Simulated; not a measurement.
MgSiN₂ (Pna2₁, No. 33), treated with PBEsol (plane waves, PAW).

Run with plane-wave cutoff 520 eV, 6×6×8 k mesh (along the axes of the cell as run), Fermi–Dirac smearing 0.01 eV, scalar-relativistic PAW data made under PBE.

Computed at the level's own relaxed cell.

### Question
Give the computed band gap and smallest direct gap on the k points sampled.

### Answer

band gap: 4.04 eV (indirect)
smallest direct gap on the k points sampled: 4.46 eV

Static lattice: no zero-point or thermal effects.

The program is an electronic-structure code.
